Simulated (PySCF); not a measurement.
A mixed set of molecules.

All values: CAM-B3LYP/def2-SVPD (PySCF) at GFN2-xTB geometries, gas phase, one conformer each. Core orbitals are frozen in the response; Δα² is half the sum of the squared differences of the principal polarisabilities. Dipoles and anisotropies that the point group forbids are given as zero.

**Question.** Rank by mean static polarisability, highest first.
A. `[C@H]1(C(=C[SiH2]1)C#C)C`
B. `C=NCOC(C)=O`
C. `FC(F)(F)SC1CC1`
D. `c1cc2occc2o1`
E. `C=C(NC=O)OC`
F. `O=C1C=CC=CC1=O`

**Answer.** A (14.26 Å³), F (10.85 Å³), D (10.49 Å³), C (10.14 Å³), E (9.76 Å³), B (9.25 Å³).

**Question.** Rank by HOMO–LUMO gap, highest first.
A. `C=C(NC=O)OC`
B. `O=C1C=CC=CC1=O`
C. `C(C1=C[SiH2][C@@H]1C)#C`
D. `c1cc2occc2o1`
E. `COC(C#N)OC`
F. `FC(F)(F)SC1CC1`

**Answer.** E (10.97 eV), F (9.73 eV), A (8.89 eV), C (8.26 eV), D (7.98 eV), B (6.15 eV).

All values together:

| SMILES | formula | μ (D) | HOMO (eV) | LUMO (eV) | α (Å³) | Δα (Å³) | electrons | α per electron (Å³) |
| --- | --- | --- | --- | --- | --- | --- | --- | --- |
| FC(F)(F)SC1CC1 | C4H5F3S | 2.67 | -8.86 | 0.86 | 10.14 | 3.09 | 72 | 0.141 |
| C=C(NC=O)OC | C4H7NO2 | 3.84 | -7.96 | 0.92 | 9.76 | 4.79 | 54 | 0.181 |
| C=NCOC(C)=O | C4H7NO2 | 2.64 | -9.16 | 0.63 | 9.25 | 1.93 | 54 | 0.171 |
| c1cc2occc2o1 | C6H4O2 | 0.00 | -7.30 | 0.69 | 10.49 | 7.30 | 56 | 0.187 |
| COC(C#N)OC | C4H7NO2 | 4.47 | -10.04 | 0.93 | 9.13 | 2.75 | 54 | 0.169 |
| C#CC1=C[SiH2][C@@H]1C | C6H8Si | 0.26 | -8.33 | -0.07 | 14.26 | 8.77 | 58 | 0.246 |
| O=C1C=CC=CC1=O | C6H4O2 | 5.88 | -8.98 | -2.83 | 10.85 | 6.96 | 56 | 0.194 |

Conformers: `[F:1][C:2]([F:3])([F:4])[S:5][CH:6]1[CH2:7][CH2:8]1` with C2–S5–C6–C7 -77°; `[CH2:1]=[C:2]([NH:3][CH:4]=[O:5])[O:6][CH3:7]` with C1–C2–N3–C4 0°, C2–N3–C4–O5 0°, C1–C2–O6–C7 0°; `[CH2:1]=[N:2][CH2:3][O:4][C:5]([CH3:6])=[O:7]` with C1–N2–C3–O4 5°, N2–C3–O4–C5 -94°, C3–O4–C5–C6 178°; `[CH3:1][O:2][CH:3]([C:4]#[N:5])[O:6][CH3:7]` with C1–O2–C3–C4 -173°, O2–C3–O6–C7 -174°.

**Question.** How closely does the mean polarisability follow the number of electrons in this set?

**Answer.** The correlation coefficient is 0.11; α per electron runs from 0.141 to 0.246 Å³.

Run times: 7 timed runs behind this (TDDFT CAM-B3LYP/def2-SVPD; inputs of 12 to 15 atoms) took 25 to 85 s of wall time each (median 69 s), on one thread of Arm Neoverse N1 or Intel Xeon at 2.7 GHz (where recorded). Some hosts were shared with other jobs.
